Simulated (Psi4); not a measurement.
# C2H2Cl2F2 (SMILES FC(F)C(Cl)Cl): wB97M-V/def2-SVP

What is the vertical singlet–triplet gap of C2H2Cl2F2 at wB97M-V/def2-SVP? 

Program for the calculation: Psi4 1.11.

### Step 1. The system as given

C2H2Cl2F2 has 8 atoms, charge 0, and is taken as a singlet. As SMILES, `FC(F)C(Cl)Cl`. The coordinates come from a PBE0-D4/def2-TZVP relaxation. This is one conformer, not always the lowest.

Bond lengths: F1–C2 1.348 Å, C2–F3 1.348 Å, C2–C4 1.524 Å, C4–Cl5 1.761 Å, C4–Cl6 1.761 Å, C2–H7 1.094 Å, C4–H8 1.089 Å. Some angles: F1–C2–F3 107.5°, F1–C2–C4 109.1°, F3–C2–C4 109.1°, C2–C4–Cl5 109.4°, C2–C4–Cl6 109.4°, Cl5–C4–Cl6 111.6°, F1–C2–H7 109.5°, F3–C2–H7 109.5°, C4–C2–H7 112.2°, C2–C4–H8 109.8°.

### Step 2. The energy at wB97M-V/def2-SVP

The input, job.in:

```
memory 2200 mb

molecule {
  0 1
  F      0.408370    -1.137320     1.314790
  C      0.672870    -0.311460     0.282290
  F      1.286580    -1.040250    -0.671770
  C     -0.639670     0.230610    -0.271540
  Cl    -0.309580     1.248420    -1.669870
  Cl    -1.486960     1.117430     0.991650
  H      1.340900     0.487530     0.616660
  H     -1.272520    -0.594960    -0.592210
  units angstrom
  symmetry c1
}

set {
  basis                def2-SVP
  reference            rks
  puream               true
  e_convergence        1e-09
  d_convergence        1e-08
  scf_type             pk
  dft_radial_points    99
  dft_spherical_points 590
}

energy("wb97m-v")
print_variables()
```

Run with:

```bash
$ psi4 -n 1 job.in job.out
```

job.out:

```text
[...]
  Running in c1 symmetry.
[...]
  Nuclear repulsion =  380.494885379981667
[...]
  Multiplicity = 1
[...]
  Nalpha       = 33
  Nbeta        = 33
[...]
    Number of basis functions: 102
[...]
   @RKS iter   1: -1196.81785905158586   -1.37626e-01   3.54975e-03 ADIIS/DIIS
[...]
   @RKS iter  11: -1196.86940764440305   -9.09495e-12   7.73914e-09 DIIS
[...]
    Orbital Energies [Eh]
    ---------------------
    Doubly Occupied:
       1A   -101.861184     2A   -101.861143     3A    -24.935305
       4A    -24.935249     5A    -10.541705     6A    -10.488644
       7A     -9.662816     8A     -9.662793     9A     -7.375243
      10A     -7.375224    11A     -7.365109    12A     -7.365095
      13A     -7.364924    14A     -7.364915    15A     -1.392393
      16A     -1.328112    17A     -1.051944    18A     -0.960386
      19A     -0.862854    20A     -0.765209    21A     -0.693798
      22A     -0.677373    23A     -0.653402    24A     -0.589441
      25A     -0.570733    26A     -0.542284    27A     -0.537838
      28A     -0.524098    29A     -0.484440    30A     -0.437617
      31A     -0.436095    32A     -0.412410    33A     -0.411185
[...]
  @RKS Final Energy: -1196.86940764440305
   => Energetics <=
    Nuclear Repulsion Energy =            380.4948853799816675
    One-Electron Energy =               -2409.6949900930353579
    Two-Electron Energy =                 899.3106277701792806
    DFT Exchange-Correlation Energy =     -67.2465406062182609
    Empirical Dispersion Energy =           0.0000000000000000
    VV10 Nonlocal Energy =                  0.2666099046895597
    Total Energy =                      -1196.8694076444030543
[...]
 Multipole Moments:
 ------------------------------------------------------------------------------------
     Multipole            Electronic (a.u.)      Nuclear  (a.u.)        Total (a.u.)
 ------------------------------------------------------------------------------------
 L = 1.  Multiply by 2.5417464519 to convert [e a0] to [Debye]
 Dipole X            :          0.2371318           -0.3050282           -0.0678964
 Dipole Y            :         -0.2214552            0.3418579            0.1204026
 Dipole Z            :          0.0946695           -0.1188945           -0.0242250
 Magnitude           :                                                    0.1403337
[...]
```

Run time: 3.4 min. Hardware: 1 thread of Intel Xeon Platinum 8259CL at 2.50GHz (Skylake/Cascade Lake), shared host; peak memory 1.2 GiB.

### Step 3. The triplet, same level

The input, calc.py:

```python
import psi4

psi4.set_memory(2200000000)
psi4.set_num_threads(1)
psi4.core.set_output_file('output.dat', False)

mol = psi4.geometry("""
0 3
F      0.77170746    -2.14922332     2.48459301
C      1.27154002    -0.58857410     0.53345079
F      2.43128384    -1.96578760    -1.26946132
C     -1.20880111     0.43578974    -0.51313623
Cl    -0.58502141     2.35917189    -3.15559696
Cl    -2.80994716     2.11163666     1.87394691
H      2.53393376     0.92129818     1.16531851
H     -2.40471429    -1.12431146    -1.11911471
units bohr
symmetry c1
no_reorient
no_com
""")

psi4.set_options({
    'basis': 'def2-SVP',
    'reference': 'uks',
    'puream': True,
    'e_convergence': 1e-09,
    'd_convergence': 1e-08,
    'scf_type': 'pk',
    'dft_radial_points': 99,
    'dft_spherical_points': 590,
    'maxiter': 100,
})

e, wfn = psi4.energy("WB97M-V", return_wfn=True)
print(f'total energy {e:.8f} hartree = {e * 27.211386:.5f} eV')
for k, v in sorted(psi4.core.scalar_variables().items()):
    print(f'{k:45s} {v:18.10f}')
```

Run with:

```bash
$ python calc.py
```

output.dat:

```text
[...]
  Running in c1 symmetry.
[...]
  Nuclear repulsion =  380.494885545789998
[...]
  Multiplicity = 3
[...]
  Nalpha       = 34
  Nbeta        = 32
[...]
    Number of basis functions: 102
[...]
   @UKS iter   1: -1196.50980359490222    1.70429e-01   3.66253e-03 DIIS/ADIIS
[...]
   @UKS iter  26: -1196.57012876362728    2.36469e-11   9.76000e-09 DIIS
[...]
   @S^2 Observed:                2.003863144E+00
[...]
    Orbital Energies [Eh]
    ---------------------
    Alpha Occupied:
       1A   -101.870150     2A   -101.870088     3A    -24.923575
       4A    -24.923521     5A    -10.543764     6A    -10.429555
       7A     -9.671407     8A     -9.671353     9A     -7.381256
      10A     -7.381208    11A     -7.380942    12A     -7.380889
      13A     -7.372305    14A     -7.372256    15A     -1.382736
      16A     -1.318557    17A     -1.052746    18A     -0.972050
      19A     -0.862092    20A     -0.761967    21A     -0.688328
      22A     -0.673040    23A     -0.649088    24A     -0.587758
      25A     -0.576853    26A     -0.538991    27A     -0.534378
      28A     -0.517202    29A     -0.483621    30A     -0.460896
      31A     -0.448576    32A     -0.428999    33A     -0.420453
      34A     -0.119342
[...]
  @UKS Final Energy: -1196.57012876362728
   => Energetics <=
    Nuclear Repulsion Energy =            380.4948855457899981
    One-Electron Energy =               -2409.7369537284448597
    Two-Electron Energy =                 899.6566623247772441
    DFT Exchange-Correlation Energy =     -67.2510669704282549
    Empirical Dispersion Energy =           0.0000000000000000
    VV10 Nonlocal Energy =                  0.2663440646783748
    Total Energy =                      -1196.5701287636272809
[...]
 Multipole Moments:
 ------------------------------------------------------------------------------------
     Multipole            Electronic (a.u.)      Nuclear  (a.u.)        Total (a.u.)
 ------------------------------------------------------------------------------------
 L = 1.  Multiply by 2.5417464519 to convert [e a0] to [Debye]
 Dipole X            :         28.2598771          -28.3818911           -0.1220140
 Dipole Y            :        -37.5568451           37.8489276            0.2920825
 Dipole Z            :         10.6443265          -10.6837745           -0.0394479
 Magnitude           :                                                    0.3189918
[...]
```

On the terminal:

```text
total energy -1196.57012876 hartree = -32560.33165 eV
CURRENT ENERGY                                  -1196.5701287636
CURRENT REFERENCE ENERGY                        -1196.5701287636
DD SOLVATION ENERGY                                 0.0000000000
DFT FUNCTIONAL TOTAL ENERGY                     -1196.5701287636
DFT TOTAL ENERGY                                -1196.5701287636
DFT VV10 ENERGY                                     0.2663440647
DFT XC ENERGY                                     -67.2510669704
GRID ELECTRONS ALPHA                               34.0000007702
GRID ELECTRONS BETA                                32.0000002810
GRID ELECTRONS TOTAL                               66.0000010512
NUCLEAR REPULSION ENERGY                          380.4948855458
ONE-ELECTRON ENERGY                             -2409.7369537284
PCM POLARIZATION ENERGY                             0.0000000000
PE ENERGY                                           0.0000000000
SCF ITERATION ENERGY                            -1196.5701287636
SCF ITERATIONS                                     26.0000000000
SCF TOTAL ENERGY                                -1196.5701287636
TWO-ELECTRON ENERGY                               899.6566623248
XC GRID RADIAL POINTS                              99.0000000000
XC GRID SPHERICAL POINTS                          590.0000000000
XC GRID TOTAL POINTS                           434281.0000000000
```

Run time: 8.2 min. Hardware: 1 thread of Intel Xeon Platinum 8259CL at 2.50GHz (Skylake/Cascade Lake), shared host; peak memory 1.2 GiB.

### Step 4. What came out

At wB97M-V/def2-SVP:

| quantity | value |
| --- | --- |
| singlet: total energy | -1196.86941 Eh |
| singlet: dipole moment | 0.36 D |
| singlet: HOMO energy | -11.19 eV |
| singlet: LUMO energy | 2.66 eV |
| singlet: HOMO–LUMO gap | 13.85 eV |
| triplet: total energy | -1196.57013 Eh |
| triplet: dipole moment | 0.81 D |
| triplet: HOMO energy (highest over α and β) | -3.25 eV |
| triplet: ⟨S²⟩ | 2.004 |
| vertical energy of the triplet above the singlet | 8.144 eV |

At this shape the triplet lies 8.14 eV (188 kcal/mol) above the singlet.
